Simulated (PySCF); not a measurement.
Peak assignment

Molfile (atoms numbered from 1):
```
C4H7Cl
     RDKit          3D

 12 11  0  0  0  0  0  0  0  0999 V2000
    1.3042   -0.2425    0.5477 C   0  0  0  0  0  0  0  0  0  0  0  0
   -0.0670   -0.1502   -0.0435 C   0  0  0  0  0  0  0  0  0  0  0  0
   -0.6485    1.2172   -0.1559 C   0  0  0  0  0  0  0  0  0  0  0  0
   -0.6808   -1.2618   -0.4337 C   0  0  0  0  0  0  0  0  0  0  0  0
   -2.2562   -1.3223   -1.1357 Cl  0  0  0  0  0  0  0  0  0  0  0  0
    1.6578   -1.2727    0.6045 H   0  0  0  0  0  0  0  0  0  0  0  0
    1.3179    0.1827    1.5562 H   0  0  0  0  0  0  0  0  0  0  0  0
    2.0196    0.3332   -0.0486 H   0  0  0  0  0  0  0  0  0  0  0  0
   -1.6650    1.2016   -0.5448 H   0  0  0  0  0  0  0  0  0  0  0  0
   -0.0332    1.8378   -0.8155 H   0  0  0  0  0  0  0  0  0  0  0  0
   -0.6546    1.7082    0.8223 H   0  0  0  0  0  0  0  0  0  0  0  0
   -0.2303   -2.2409   -0.3390 H   0  0  0  0  0  0  0  0  0  0  0  0
  1  2  1  0
  2  3  1  0
  2  4  2  3
  4  5  1  0
  1  6  1  0
  1  7  1  0
  1  8  1  0
  3  9  1  0
  3 10  1  0
  3 11  1  0
  4 12  1  0
M  END
```

- B97-2/pcSseg-2 with gauge-including orbitals
- PBE0-D3(BJ)/def2-TZVP geometry
- program: PySCF 2.14
- one computed conformer, averaged over atoms made equivalent by symmetry, fast rotation or ring inversion, non-relativistic Hamiltonian, in vacuum

Chemical shifts δ = σref − σ; ¹³C (σ = 185.38 ppm), ¹H (σ = 31.64 ppm) vs TMS, all at this level.

(1) Assign these signals to the numbered atoms. ¹³C{¹H} NMR (computed): δ 145.3, 124.3, 26.1, 20.0.

(2) Assign these signals to the numbered atoms. ¹H NMR (400 MHz, computed): δ 6.01 (s, 1H), 1.90 (s, 3H), 1.80 (s, 3H).

## Answers

(1) 
| δ (ppm) | atoms | environment | reason |
| --- | --- | --- | --- |
| 145.3 | C2 | fully substituted alkene carbon | the olefinic region |
| 124.3 | C4 | alkene CH | as expected for a trigonal carbon in a double bond |
| 26.1 | C1 | allylic methyl carbon | saturated and bonded to C and H only |
| 20.0 | C3 | allylic methyl carbon | – |

(2) 
```tsv
δ (ppm)	atoms	environment	reason
6.01	H12	hydrogen on an alkene CH	olefinic region
1.90	H9/H10/H11	hydrogen on an allylic methyl carbon	allylic position
1.80	H6/H7/H8	hydrogen on an allylic methyl carbon	–
```

H9/H10/H11 and H6/H7/H8 lie closer than the usual error of such a calculation, so a measured spectrum could show them in the other order.

Carbons that carry Cl, above all several Cl atoms, come out too deshielded, partly because spin–orbit coupling is missing. Shifts are as computed. Against solution values, carbons near 30 ppm lie about +3 ppm off and those near 130 ppm about +7 ppm; carbons on Cl a further +5 ppm. Of 1211 compounds with measured shifts, 218 miss one by over three times the rms of a fit or turn the order of signals round; such compounds aren't used in these exercises. Multiplicities follow the n + 1 count of equivalent neighbours, as no J values were calculated; m marks all less simple cases, F and P coupling included.

Cost: the B97-2/pcSseg-2 NMR shielding run behind this (12 atoms in its input) took 54 s of wall time on one thread of Arm Neoverse N1, with a peak memory of 1 GiB. The host was shared with other jobs.
